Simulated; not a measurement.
# A barrier at the coupled-cluster level

Start structure (CH$_{3}$NOS, singlet), relaxed at PBE0-D4/def2-TZVP:

H1  (1.352, -1.100, -0.684)
O2  (0.808, -0.989, 0.110)
C3  (0.018, 0.066, -0.136)
S4  (-1.059, 0.430, 1.213)
N5  (0.082, 0.691, -1.227)
H6  (-0.633, -0.564, 2.007)
H7  (-0.568, 1.466, -1.283)
(Å)

The step: CH₃NOS ([NH][C]([OH])[SH]) → CH₃NOS ([NH2][C]([O])[SH]); bonds formed: H1–N5; bonds broken: H1–O2. Basis: def2-TZVPP and def2-QZVPP; cores frozen in the correlated methods. Extrapolation: Hartree–Fock as exp(−7.88 √X), correlation as X^−2.97. Energies below are by CCSD(T) at an estimated basis limit (MP2 extrapolated from triple and quadruple zeta, plus CCSD(T) − MP2 in triple zeta).

Task: What are the electronic barrier and the energy of the step, from the start structure to the end structure? (Judge from chemistry; the value comes from the calculation.)

Result: The calculation gives: Barrier 142.2 kJ/mol; step energy -58.8 kJ/mol (downhill); reverse barrier, their difference, 201.0 kJ/mol. Barrier and step energy count from the start structure, the reverse barrier from the end structure.

The saddle point: One imaginary mode of 1921i cm⁻¹.
| pair | start (Å) | saddle (Å) | end (Å) |
| --- | --- | --- | --- |
| H1–N5 | 2.26 | 1.33 | 1.00 |
| H1–O2 | 0.97 | 1.30 | 2.51 |

Zero-point energy (harmonic, PBE0-D4): ZPE is 120.3 kJ/mol at the start and 106.6 kJ/mol at the saddle, so the barrier goes from 142.2 to 128.6 kJ/mol.

First-order rate constant out of the start structure at 298 K by transition-state theory, with harmonic vibrational free energies alone and no tunnelling: ΔA‡ = 128.9 kJ/mol, so k = (kB T/h) exp(−ΔA‡/kB T) ≈ 10^-10 s⁻¹ (an order of magnitude at best: rotation, the number of equivalent paths and anharmonicity are left out).

The T1 diagnostic stays at or below 0.018.

Labels in which every atom is bracketed show which atoms are joined, not bond orders.

For scale, one of the runs: CCSD(T)/def2-TZVPP, 177 basis functions, launched by `dft run in.yaml --threads 2 --pin off --events-out ev --progress --plain --max-ram 4352MiB`. The run took 41 s on 2 CPU threads of an Arm Neoverse V1 (shared host), with 1.7 GiB of host memory at its peak.
